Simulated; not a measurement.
Input file:

```yaml
crystal:
  periodic: [false, false, false]
  atoms:
    - {symbol: Al, position_ang: [0.000000, -0.888930, -0.000475]}
    - {symbol: F, position_ang: [0.000000, 0.631755, -0.984846]}
    - {symbol: F, position_ang: [0.000000, 0.630704, 0.985520]}
basis:
  gaussian: {orbitals: cc-pVDZ}
magnetization: {spin_polarized: false, initial_magnetization: 1}
correlation: {method: bccd_t, electrons: valence}
```

```sh
$ dft run in.yaml --threads 1 --pin off --events-out ev --progress --plain --max-ram 2393MiB
```

Log:

```
443 factors; integrals over basis functions are off by at most 5.4e-4 eV
mean field evaluation 1: about -11990.4990 eV, gradient 4.3e1 eV
mean field evaluation 2: about -11990.5614 eV, gradient 4.4e1 eV
mean field evaluation 4: about -11994.8619 eV, gradient 2.2e0 eV
mean field evaluation 8: about -11994.9555 eV, gradient 1.1e-1 eV
mean field evaluation 16: about -11990.5004 eV, gradient 4.3e1 eV
mean field evaluation 32: about -11992.9362 eV, gradient 6.6e-7 eV
mean field evaluation 64: about -11992.9362 eV, gradient 4.0e-3 eV
mean field evaluation 96: about -11992.9362 eV, gradient 1.6e-3 eV
mean field evaluation 128: about -11991.1772 eV, gradient 2.3e-1 eV
mean field evaluation 160: about -11988.7660 eV, gradient 5.2e0 eV
mean field evaluation 192: about -11994.9556 eV, gradient 6.2e-3 eV
mean field evaluation 224: about -11991.1731 eV, gradient 1.1e0 eV
mean field evaluation 256: about -11990.1736 eV, gradient 2.8e-3 eV
mean field -11994.95555301 eV, -440.8064861003 hartree, gradient 1.1e-6 eV, S^2 0.750000; 6 other end points of the search recorded, 0 dependent functions left out
mean field evaluation 288: about -11989.9947 eV, gradient 2.5e1 eV
mean field evaluation 320: about -11991.7128 eV, gradient 3.8e-4 eV
determinant -11994.95555301 eV, -440.8064861003 hartree, with singles and doubles -12006.64331365 eV, -441.2360033816 hartree
determinant -11993.28092433 eV, -440.7449446314 hartree, with singles and doubles -12005.33460290 eV, -441.1879091486 hartree
determinant -11993.26717971 eV, -440.7444395261 hartree, with singles and doubles -12006.07964477 eV, -441.2152889324 hartree
determinant -11992.93620569 eV, -440.7322764550 hartree, with singles and doubles -12005.29018890 eV, -441.1862769642 hartree
7 core orbitals not correlated: weight in the atoms' cores, before any rotation towards them, 1.000 or more for the frozen orbitals, at most 0.000 for the correlated occupied ones
reference -11994.95555301 eV, -440.8064861003 hartree; 9, 8 occupied and 30, 31 virtual orbitals, 443 factors
second order -11.59548714 eV of doubles, -0.00849776 eV of singles
cycle   1  -11.62061102 eV  change    6.7e-2 eV  update   2.2e-2
cycle   2  -11.62874126 eV  change   -8.1e-3 eV  update   6.6e-3
cycle   3  -11.63479795 eV  change   -6.1e-3 eV  update   3.0e-3
cycle   4  -11.63063321 eV  change    4.2e-3 eV  update   1.0e-3
cycle   5  -11.63090003 eV  change   -2.7e-4 eV  update   6.0e-4
cycle   6  -11.63127455 eV  change   -3.7e-4 eV  update   3.0e-4
cycle   7  -11.63126907 eV  change    5.5e-6 eV  update   1.7e-4
cycle   8  -11.63116082 eV  change    1.1e-4 eV  update   6.6e-5
cycle   9  -11.63115431 eV  change    6.5e-6 eV  update   2.4e-5
cycle  10  -11.63116254 eV  change   -8.2e-6 eV  update   9.6e-6
perturbative correction -0.29930488 eV, -0.0109992514 hartree
Total energy: -12006.88602043 eV, -441.2449226911 hartree
```

Ran on 1 thread of Arm Neoverse V2, shared host: 5.5 s wall, 0.16 GiB peak host memory.
